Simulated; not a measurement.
# singlet C2H2Cl+: levels of theory compared

Aim: a comparison of 6 runs (HF/STO-3G, PBE/STO-3G, PBE0/STO-3G, SVWN5/STO-3G, RPA@PBE/STO-3G, BCCD(T)/STO-3G) of singlet C2H2Cl+. 

The results are computed with an electronic-structure code.

55 further runs of the same task are left out: 55 set aside as unsound or not needed.

## (1) The system as given

C2H2Cl+: 5 atoms, total charge +1, spin state singlet. As SMILES of the parent species, `C=[C]Cl`. Geometry: relaxed at GFN2-xTB. That shape belongs to the parent species and isn't relaxed for this state.

Bond lengths: C1–C2 1.299 Å, C2–Cl3 1.654 Å, C1–H4 1.089 Å, C1–H5 1.077 Å. Angles: C1–C2–Cl3 137.0°, C2–C1–H4 124.3°, C2–C1–H5 120.3°, H4–C1–H5 115.4°.

## (2) A single-point energy at HF/STO-3G (run 1)

File run.yaml:

```yaml
crystal:
  periodic: [false, false, false]
  atoms:
    - {symbol: C, position_ang: [0.543300, -0.125680, 0.133840]}
    - {symbol: C, position_ang: [-0.747860, -0.264860, 0.102550]}
    - {symbol: Cl, position_ang: [-2.035240, 0.544120, -0.547680]}
    - {symbol: H, position_ang: [1.085600, 0.686600, -0.348510]}
    - {symbol: H, position_ang: [1.154190, -0.840180, 0.659800]}
basis:
  gaussian:
    orbitals: STO-3G
total_charge: 1
hamiltonian:
  xc: hf
accuracy: high
```

Started as:

```sh
dft run run.yaml --threads 1 --pin off --max-ram 2610MiB --events-out events.jsonl --progress --plain --runs-dir runs
```

The log of the run:

```text
Warning: RAYON_NUM_THREADS=1 ignored (pool sized by the plan → 1); use --threads N
Functional definition: HF
  name "HF"
  exchange = exact_x
  correlation = 0
370 factors; integrals over basis functions are off by at most 2.7e-8 eV
mean field evaluation 1: about -14422.9693 eV, gradient 2.4e1 eV
mean field evaluation 2: about -14423.0091 eV, gradient 2.4e1 eV
mean field evaluation 4: about -14425.1977 eV, gradient 2.5e0 eV
mean field evaluation 8: about -14425.2682 eV, gradient 5.4e-2 eV
mean field -14425.26826788 eV, -530.1188310467 hartree, gradient 2.4e-8 eV, S^2 0.000000; 0 other end points of the search recorded, 0 dependent functions left out
reference -14425.26826788 eV, -530.1188310467 hartree; 15, 15 occupied and 6, 6 virtual orbitals, 370 factors
Total energy: -14425.26826788 eV, -530.1188310467 hartree
```

Wall time 0.12 s (1 thread of Arm Neoverse V1, shared host).

## (3) The energy at PBE/STO-3G (run 2)

File job.yaml:

```yaml
crystal:
  periodic: [false, false, false]
  atoms:
    - symbol: C
      position_ang: [0.543300, -0.125680, 0.133840]
    - symbol: C
      position_ang: [-0.747860, -0.264860, 0.102550]
    - symbol: Cl
      position_ang: [-2.035240, 0.544120, -0.547680]
    - symbol: H
      position_ang: [1.085600, 0.686600, -0.348510]
    - symbol: H
      position_ang: [1.154190, -0.840180, 0.659800]
basis:
  gaussian:
    orbitals: STO-3G
hamiltonian:
  xc: {name: PBE}
accuracy: high
total_charge: 1
```

Started as:

```sh
dft run job.yaml --threads 1 --pin off --max-ram 2610MiB --events-out events.jsonl --progress --plain --runs-dir runs
```

The log of the run:

```text
Warning: RAYON_NUM_THREADS=1 ignored (pool sized by the plan → 1); use --threads N
Functional definition: PBE
  name "PBE"
  parameter kappa = 0.804
  parameter beta = 0.06672455060314922
  exchange = pbe_x(kappa = kappa, mu = beta*pi^2/3)
  correlation = pbe_c(beta = beta)
370 factors; integrals over basis functions are off by at most 2.7e-8 eV
mean field evaluation 1: about -14445.9063 eV, gradient 2.0e1 eV
mean field evaluation 2: about -14435.8283 eV, gradient 6.0e1 eV
mean field evaluation 4: about -14447.1008 eV, gradient 3.0e0 eV
mean field evaluation 8: about -14447.0557 eV, gradient 4.5e-2 eV
mean field evaluation 16: about -14447.0557 eV, gradient 1.7e-7 eV
mean field -14447.05574779 eV, -530.9195061652 hartree, gradient 5.0e-8 eV, S^2 0.000000; 0 other end points of the search recorded, 0 dependent functions left out
reference -14447.05574955 eV, -530.9195062300 hartree; 15, 15 occupied and 6, 6 virtual orbitals, 370 factors
Total energy: -14447.05574955 eV, -530.9195062300 hartree
```

Run time: 1.2 s. Hardware: 1 thread of Arm Neoverse V1, shared host; peak memory 0.092 GiB.

Runs 3 to 5 aren't shown in full; the table further down has their settings and results.

## (4) A single-point energy at BCCD(T)/STO-3G (run 6)

File input.yaml:

```yaml
crystal:
  periodic: [false, false, false]
  atoms:
    - symbol: C
      position_ang: [0.543300, -0.125680, 0.133840]
    - symbol: C
      position_ang: [-0.747860, -0.264860, 0.102550]
    - symbol: Cl
      position_ang: [-2.035240, 0.544120, -0.547680]
    - symbol: H
      position_ang: [1.085600, 0.686600, -0.348510]
    - symbol: H
      position_ang: [1.154190, -0.840180, 0.659800]
basis:
  gaussian:
    orbitals: STO-3G
total_charge: 1
correlation:
  method: bccd_t
  frozen_orbitals: {C: 1, Cl: 5, H: 0}
accuracy: high
scf:
  omitted_lower_state_checks: [cluster_reference, increment]
```

Started as:

```sh
dft run input.yaml --threads 1 --pin off --max-ram 2610MiB --events-out events.jsonl --progress --plain --runs-dir runs
```

The log of the run:

```text
Warning: RAYON_NUM_THREADS=1 ignored (pool sized by the plan → 1); use --threads N
Functional definition: HF
  name "HF"
  exchange = exact_x
  correlation = 0
these checks for a lower state are left out or cut short: cluster_reference, increment
370 factors; integrals over basis functions are off by at most 2.7e-8 eV
mean field evaluation 1: about -14422.9693 eV, gradient 2.4e1 eV
mean field evaluation 2: about -14423.0091 eV, gradient 2.4e1 eV
mean field evaluation 4: about -14425.1977 eV, gradient 2.5e0 eV
mean field evaluation 8: about -14425.2682 eV, gradient 5.4e-2 eV
mean field -14425.26826788 eV, -530.1188310467 hartree, gradient 2.4e-8 eV, S^2 0.000000; 0 other end points of the search recorded, 0 dependent functions left out; unrestricted orbitals would lower it
7 core orbitals not correlated: weight in the atoms' cores, before any rotation towards them, 1.000 or more for the frozen orbitals, at most 0.000 for the correlated occupied ones
reference -14425.26826788 eV, -530.1188310467 hartree; 8, 8 occupied and 6, 6 virtual orbitals, 370 factors
second order -3.78580439 eV of doubles, -0.00000000 eV of singles
cycle   1  -4.25129273 eV  change   -4.7e-1 eV  update   1.1e-1
cycle   2  -4.57269039 eV  change   -3.2e-1 eV  update   4.5e-2
cycle   3  -4.70314884 eV  change   -1.3e-1 eV  update   2.9e-2
cycle   4  -4.70532842 eV  change   -2.2e-3 eV  update   9.9e-3
cycle   5  -4.70407456 eV  change    1.3e-3 eV  update   4.8e-3
cycle   6  -4.70666072 eV  change   -2.6e-3 eV  update   2.2e-3
cycle   7  -4.70517116 eV  change    1.5e-3 eV  update   7.5e-4
cycle   8  -4.70579415 eV  change   -6.2e-4 eV  update   2.6e-4
cycle   9  -4.70610582 eV  change   -3.1e-4 eV  update   1.1e-4
cycle  10  -4.70597853 eV  change    1.3e-4 eV  update   3.1e-5
cycle  11  -4.70599676 eV  change   -1.8e-5 eV  update   1.2e-5
cycle  12  -4.70599792 eV  change   -1.2e-6 eV  update   4.3e-6
cycle  13  -4.70600319 eV  change   -5.3e-6 eV  update   1.8e-6
cycle  14  -4.70600432 eV  change   -1.1e-6 eV  update   7.8e-7
cycle  15  -4.70600379 eV  change    5.3e-7 eV  update   5.6e-7
cycle  16  -4.70600344 eV  change    3.4e-7 eV  update   4.2e-7
cycle  17  -4.70600362 eV  change   -1.8e-7 eV  update   3.0e-7
cycle  18  -4.70600343 eV  change    1.9e-7 eV  update   1.6e-7
cycle  19  -4.70600352 eV  change   -8.6e-8 eV  update   6.9e-8
cycle  20  -4.70600359 eV  change   -7.4e-8 eV  update   4.5e-8
cycle  21  -4.70600364 eV  change   -4.9e-8 eV  update   1.2e-7
cycle  22  -4.70600369 eV  change   -5.3e-8 eV  update   3.9e-8
cycle  23  -4.70600368 eV  change    1.6e-8 eV  update   1.3e-8
cycle  24  -4.70600369 eV  change   -8.8e-9 eV  update   5.9e-9
cycle  25  -4.70600369 eV  change   -6.7e-9 eV  update   3.5e-9
cycle  26  -4.70600370 eV  change   -4.2e-9 eV  update   1.3e-9
cycle  27  -4.70600370 eV  change   2.4e-10 eV  update  3.2e-10
perturbative correction -0.15864735 eV, -0.0058301826 hartree
Total energy: -14430.13291893 eV, -530.2976036753 hartree
Checks for a lower state left out: cluster_reference, increment
```

It took 0.24 s on 1 thread of Arm Neoverse V1, shared host.

## (5) All runs side by side

```
run           level  frozen core orbitals  energy (Eh)  wall time
  1       HF/STO-3G                     –  -530.118831     0.12 s
  2      PBE/STO-3G                     –  -530.919506      1.2 s
  3     PBE0/STO-3G                     –  -530.992229      1.1 s
  4    SVWN5/STO-3G                     –  -528.971841     0.74 s
  5  RPA@PBE/STO-3G                     7  -530.369456      1.6 s
  6  BCCD(T)/STO-3G                     7  -530.297604     0.24 s
```

## (6) Results

```
                                          quantity          value
                               run 6: total energy  -530.29760 Eh
run 6: correlation energy (7 core orbitals frozen)     -178.8 mEh
                             run 6: (T) correction      -5.83 mEh
```

What this shows: Totals of different functionals can't be ranked against each other. In run 6 the log says that unrestricted orbitals would lower the reference, so the values rest on an unstable closed-shell determinant (other closed-shell runs at this shape may share the fault). In runs 1, 2, 3, 4, 5, 6 the basis is minimal, so the values are rough. All runs together took 5 s, the longest 1.6 s.
